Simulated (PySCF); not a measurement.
Identify the unknown among the candidates.

All candidates are C5H10O.

* Rotational structure: rotational constants A, B, C: 6.706, 3.070, 2.338 GHz [PBE0-D3(BJ)/def2-SVP]
* UV, first state: lowest singlet excitation: 7.10 eV (175 nm, f = 0.010) [TDDFT CAM-B3LYP/def2-SVPD]
* Polarisability: 62.6 au [CAM-B3LYP/def2-SVPD]
* Dipole: 1.74 D [CAM-B3LYP/def2-SVPD]
* UV, strongest line: among the 6 lowest singlet transitions: S2 at 7.82 eV (158 nm, f = 0.032) [TDDFT CAM-B3LYP/def2-SVPD]

Gas-phase values; electronic properties from PySCF, density fitting. Levels stand in brackets. Geometry: PBE0-D3(BJ)/def2-SVP, one conformer, isolated molecule.

**Question.** Which candidate is it?
A. `C[C@H]1CCOC1` (3-methyltetrahydrofuran)
B. `CCCCC=O` (pentanal)
C. `CC(=O)C(C)C` (methyl isopropyl ketone)

**Answer.** A. It is `C[C@H]1CCOC1`. Numbering: `[CH3:1][C@H:2]1[CH2:3][CH2:4][O:5][CH2:6]1`. Its formula, C5H10O, gives 1 degree of unsaturation: 1 ring and 0 π bonds in the structure found. The optimised geometry has point group C1 and is an asymmetric top.

The others, at the same levels:
- `CC(=O)C(C)C` fails: its computed lowest singlet excitation is 4.46 eV (278 nm, f = 0.000) (against 7.10 eV), static isotropic polarisability is 64.3 au (against 62.6 au) and rotational constant A is 4.687 GHz (against 6.706 GHz).
- `CCCCC=O` fails: its computed lowest singlet excitation is 4.38 eV (283 nm, f = 0.000) (against 7.10 eV), static isotropic polarisability is 65.4 au (against 62.6 au) and rotational constant A is 10.370 GHz (against 6.706 GHz).

Each candidate is one conformer, not necessarily the lowest. Dipoles, sizes and rotational constants follow the conformer. The torsions of the flexible species, by atom-mapped SMILES:
- `[CH3:1][C:2](=[O:3])[CH:4]([CH3:5])[CH3:6]`: C1–C2–C4–C5 -178°
- `[CH3:1][CH2:2][CH2:3][CH2:4][CH:5]=[O:6]`: C1–C2–C3–C4 180°, C2–C3–C4–C5 -178°, C3–C4–C5–O6 1°

The conformers of `C[C@H]1CCOC1` aren't listed.

Wall time of the runs with 16 atoms in the input: PBE0-D3(BJ)/def2-SVP geometry optimisation (3 runs), 44 to 90 s each; TDDFT CAM-B3LYP/def2-SVPD (3 runs), 55 to 75 s each. They ran on one thread of Arm Neoverse V2 or Intel Xeon 6975P-C (where recorded). Each time covers all that its run computed. Some hosts were shared, so the times are rough.
